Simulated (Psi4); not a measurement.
# U-wB97X-D/def2-TZVPD (density fitting with cc-pvqz-jkfit, sweep point 5) run of Si2 (disilicon)

Aim: the vertical electron affinity of Si2 (disilicon) at U-wB97X-D/def2-TZVPD (density fitting with cc-pvqz-jkfit, sweep point 5), from 2 runs. The job is set up through a Python script.

The calculation is run with Psi4 1.11.

2 further runs of the same task are left out: 2 set aside as unsound or not needed.

### Step 1. The structure to begin with

Si2: 2 atoms, total charge 0, spin state triplet. SMILES: `[Si]=[Si]`. Geometry: relaxed at GFN2-xTB.

Bond lengths: Si1–Si2 2.174 Å.

### Step 2. A single-point energy at U-wB97X-D/def2-TZVPD (density fitting with cc-pvqz-jkfit, sweep point 5)

run.py reads:

```python
import psi4

psi4.set_memory(1600000000)
psi4.set_num_threads(1)
psi4.core.set_output_file('psi4.out', False)

m = psi4.geometry("""
0 3
Si     0.000000     0.000000     0.000000
Si     0.000000     0.000000     2.174210
units angstrom
symmetry c1
""")

options = {'basis': 'def2-TZVPD', 'reference': 'uks', 'puream': True, 'scf_type': 'df', 'dft_radial_points': 99, 'dft_spherical_points': 590, 'df_basis_scf': 'cc-pvqz-jkfit', 'maxiter': 150}
psi4.set_options(options)

e, wfn = psi4.energy('WB97X-D', return_wfn=True)
print(f'WB97X-D energy: {e:.10f} Eh')
```

Command:

```sh
python run.py
```

psi4.out:

```text
=> Loading Basis Set <=

    Name: DEF2-TZVPD
    Role: ORBITAL
    Keyword: BASIS

   => WB97X-D: Empirical Dispersion <=

    Chai and Head-Gordon Dispersion Correction

        s6 =       1.000000

         ---------------------------------------------------------
                                   SCF
                              UKS Reference
                        1 Threads,   1525 MiB Core
         ---------------------------------------------------------

  ==> Geometry <==

    Molecular point group: c1
    Full point group: D_inf_h

    Geometry (in Angstrom), charge = 0, multiplicity = 3:

       Center              X                  Y                   Z               Mass
    ------------   -----------------  -----------------  -----------------  -----------------
         SI           0.000000000000     0.000000000000    -1.087105000000    27.976926534650
         SI           0.000000000000     0.000000000000     1.087105000000    27.976926534650

  Running in c1 symmetry.

  Rotational constants: A = ************  B =      0.25493  C =      0.25493 [cm^-1]
  Rotational constants: A = ************  B =   7642.65429  C =   7642.65429 [MHz]
  Nuclear repulsion =   47.704100933819646

  Charge       = 0
  Multiplicity = 3
  Electrons    = 28
  Nalpha       = 15
  Nbeta        = 13

  ==> Algorithm <==

  SCF Algorithm Type is DF.
  DIIS enabled.
  MOM disabled.
  Fractional occupation disabled.
  Guess Type is SAD.
  Energy threshold   = 1.00e-06
  Density threshold  = 1.00e-06
  Integral threshold = 1.00e-12

  ==> Primary Basis <==

  Basis Set: DEF2-TZVPD
    Blend: DEF2-TZVPD
    Number of shells: 30
    Number of basis functions: 86
    Number of Cartesian functions: 98
    Spherical Harmonics?: true
    Max angular momentum: 3

  ==> DFT Potential <==

   => LibXC <=

    Version 7.1.2

   => Composite Functional: WB97X-D <=

    wB97X-D Hyb-GGA Exchange-Correlation Functional

    Deriv               =              1
    GGA                 =           TRUE
    Meta                =          FALSE

    Exchange Hybrid     =           TRUE
    MP2 Hybrid          =          FALSE

   => Exchange-Correlation Functionals <=

    1.0000   wB97X-D range-separated functional

   => Exact (HF) Exchange <=

    0.7780            HF,LR [omega = 0.2000]
    0.2220               HF

   => LibXC Density Thresholds  <==

    XC_HYB_GGA_XC_WB97X_D:  1.00E-14

   => Molecular Quadrature <=

    Radial Scheme          =       TREUTLER
    Pruning Scheme         =           NONE
    Nuclear Scheme         =       TREUTLER

    Blocking Scheme        =         OCTREE
    BS radius alpha        =              1
    Pruning alpha          =              1
    Radial Points          =             99
    Spherical Points       =            590
    Total Points           =         112054
    Total Blocks           =            980
    Max Points             =            255
    Max Functions          =             85
    Weights Tolerance      =       1.00E-15

   => Loading Basis Set <=

    Name: CC-PVQZ-JKFIT
    Role: JKFIT
    Keyword: DF_BASIS_SCF

  ==> Integral Setup <==

  DFHelper Memory: AOs need 0.051 GiB; user supplied 0.879 GiB.
  SCF_SUBTYPE=INCORE selected. In-core MEM_DF algorithm will be used.
  Using in-core AOs.

  ==> MemDFJK: Density-Fitted J/K Matrices <==

    J tasked:                   Yes
    K tasked:                   Yes
    wK tasked:                  Yes
    Omega:                2.000E-01
    Memory [MiB]:               900
    Algorithm:                 Core
    Schwarz Cutoff:           1E-12
    Mask sparsity (%):       0.6760
    Fitting Condition:        1E-10

   => Auxiliary Basis Set <=

  Basis Set: CC-PVQZ-JKFIT
    Blend: CC-PVQZ-JKFIT
    Number of shells: 80
    Number of basis functions: 296
    Number of Cartesian functions: 382
    Spherical Harmonics?: true
    Max angular momentum: 5

  Cached 100.0% of DFT collocation blocks in 0.238 [GiB].

  Minimum eigenvalue in the overlap matrix is 4.7616368427E-04.
  Reciprocal condition number of the overlap matrix is 9.8481954450E-05.
    Using symmetric orthogonalization.

  ==> Pre-Iterations <==

  SCF Guess: Superposition of Atomic Densities via on-the-fly atomic UHF (no occupation information).

   -------------------------
    Irrep   Nso     Nmo
   -------------------------
     A         86      86
   -------------------------
    Total      86      86
   -------------------------

  ==> Iterations <==

                           Total Energy        Delta E     RMS |[F,P]|

   @DF-UKS iter SAD:  -578.15055736917679   -5.78151e+02   0.00000e+00
   @DF-UKS iter   1:  -578.79439180019062   -6.43834e-01   4.13852e-03 DIIS/ADIIS
   @DF-UKS iter   2:  -578.82719650248464   -3.28047e-02   2.04274e-03 DIIS/ADIIS
   @DF-UKS iter   3:  -578.83493754764993   -7.74105e-03   1.57714e-04 DIIS/ADIIS
   @DF-UKS iter   4:  -578.83543928900735   -5.01741e-04   4.82768e-05 DIIS
   @DF-UKS iter   5:  -578.83548878201316   -4.94930e-05   1.24640e-05 DIIS
   @DF-UKS iter   6:  -578.83549161451072   -2.83250e-06   4.76158e-06 DIIS
   @DF-UKS iter   7:  -578.83549196446711   -3.49956e-07   1.14255e-06 DIIS
   @DF-UKS iter   8:  -578.83549199383788   -2.93708e-08   1.80536e-07 DIIS
  Energy and wave function converged.

  ==> Post-Iterations <==

   Electrons on quadrature grid:
      Nalpha   =   15.0000001250 ; deviation = 1.250e-07
      Nbeta    =   13.0000001192 ; deviation = 1.192e-07
      Ntotal   =   28.0000002442 ; deviation = 2.442e-07

   @Spin Contamination Metric:   7.858758319E-03
   @S^2 Expected:                2.000000000E+00
   @S^2 Observed:                2.007858758E+00
   @S   Expected:                1.000000000E+00
   @S   Observed:                1.000000000E+00

    Orbital Energies [Eh]
    ---------------------

    Alpha Occupied:

       1A    -66.299288     2A    -66.299264     3A     -5.420194
       4A     -5.419949     5A     -3.766822     6A     -3.766697
       7A     -3.765877     8A     -3.764466     9A     -3.760737
      10A     -3.760615    11A     -0.641933    12A     -0.467423
      13A     -0.321183    14A     -0.308864    15A     -0.286167

    Alpha Virtual:

      16A     -0.024066    17A     -0.009405    18A      0.062401
      19A      0.070340    20A      0.121080    21A      0.121319
      22A      0.127267    23A      0.134289    24A      0.151964
      25A      0.158469    26A      0.165157    27A      0.170907
      28A      0.194547    29A      0.194735    30A      0.212444
      31A      0.247327    32A      0.252341    33A      0.301636
      34A      0.333271    35A      0.346309    36A      0.347502
      37A      0.348690    38A      0.354224    39A      0.418371
      40A      0.422241    41A      0.422959    42A      0.430646
      43A      0.431268    44A      0.506974    45A      0.521103
      46A      0.521672    47A      0.609050    48A      0.750080
      49A      0.959044    50A      0.960391    51A      0.985032
      52A      1.003188    53A      1.017452    54A      1.027438
      55A      1.028588    56A      1.121095    57A      1.121626
      58A      1.122377    59A      1.128454    60A      1.128645
      61A      1.131716    62A      1.149132    63A      1.149286
      64A      1.187650    65A      1.258729    66A      1.271924
      67A      1.279386    68A      1.299287    69A      1.316458
      70A      1.334397    71A      1.334719    72A      1.398863
      73A      1.415078    74A      1.451579    75A      1.736230
      76A      1.751322    77A      1.874802    78A      1.927011
      79A      6.068745    80A      6.079354    81A      6.218656
      82A      6.229356    83A      6.300038    84A      6.439748
      85A      9.422385    86A     10.280700

    Beta Occupied:

       1A    -66.295474     2A    -66.295449     3A     -5.416970
       4A     -5.416790     5A     -3.760720     6A     -3.760612
       7A     -3.758720     8A     -3.758609     9A     -3.757641
      10A     -3.756310    11A     -0.583745    12A     -0.407633
      13A     -0.272419

    Beta Virtual:

      14A     -0.086987    15A     -0.080769    16A      0.002476
      17A      0.018372    18A      0.074808    19A      0.075824
      20A      0.124181    21A      0.124405    22A      0.139021
      23A      0.157680    24A      0.163283    25A      0.164271
      26A      0.175056    27A      0.180041    28A      0.194294
      29A      0.195722    30A      0.223535    31A      0.252379
      32A      0.255500    33A      0.325018    34A      0.368104
      35A      0.368685    36A      0.370474    37A      0.371381
      38A      0.372850    39A      0.421413    40A      0.426712
      41A      0.432890    42A      0.449074    43A      0.449342
      44A      0.535422    45A      0.536506    46A      0.537231
      47A      0.616286    48A      0.763577    49A      0.993948
      50A      0.994556    51A      1.006108    52A      1.029833
      53A      1.034856    54A      1.049414    55A      1.051148
      56A      1.126267    57A      1.128007    58A      1.136865
      59A      1.140502    60A      1.150052    61A      1.151697
      62A      1.153931    63A      1.156616    64A      1.212069
      65A      1.278129    66A      1.285489    67A      1.297904
      68A      1.317915    69A      1.325552    70A      1.363531
      71A      1.365133    72A      1.412727    73A      1.422218
      74A      1.480485    75A      1.768138    76A      1.772686
      77A      1.891484    78A      1.955246    79A      6.083500
      80A      6.085186    81A      6.232089    82A      6.234760
      83A      6.316068    84A      6.454057    85A      9.431301
      86A     10.290622

    Final Occupation by Irrep:
              A
    DOCC [    13 ]
    SOCC [     2 ]
    NA   [    15 ]
    NB   [    13 ]

  @DF-UKS Final Energy:  -578.83549199383788

   => Energetics <=

    Nuclear Repulsion Energy =             47.7041009338196460
    One-Electron Energy =                -896.9416157600865063
    Two-Electron Energy =                 300.6944522040009247
    DFT Exchange-Correlation Energy =     -30.2924062094964697
    Empirical Dispersion Energy =          -0.0000231620754675
    VV10 Nonlocal Energy =                  0.0000000000000000
    Total Energy =                       -578.8354919938378771

  UHF NO Occupations:
  HONO-2 :   13  A 1.9973715
  HONO-1 :   14  A 1.0000000
  HONO-0 :   15  A 1.0000000
  LUNO+0 :   16  A 0.0026285
  LUNO+1 :   17  A 0.0008841
  LUNO+2 :   18  A 0.0004172
  LUNO+3 :   19  A 0.0000009

Computation Completed

Properties will be evaluated at   0.000000,   0.000000,   0.000000 [a0]

Properties computed using the SCF density matrix

 Multipole Moments:

 ------------------------------------------------------------------------------------
     Multipole            Electronic (a.u.)      Nuclear  (a.u.)        Total (a.u.)
 ------------------------------------------------------------------------------------

 L = 1.  Multiply by 2.5417464519 to convert [e a0] to [Debye]
 Dipole X            :         -0.0000000            0.0000000           -0.0000000
 Dipole Y            :          0.0000000            0.0000000            0.0000000
 Dipole Z            :         -0.0000000            0.0000000           -0.0000000
 Magnitude           :                                                    0.0000000

 ------------------------------------------------------------------------------------

	total time  =          9 seconds =       0.15 minutes
```

Standard output:

```text
WB97X-D energy: -578.8354919938 Eh
```

Wall time 11 s (1 thread of Intel Xeon Platinum 8175M at 2.50GHz (Skylake/Cascade Lake), shared host); peak memory 0.5 GiB.

(Part 1 of 2 ends here.)
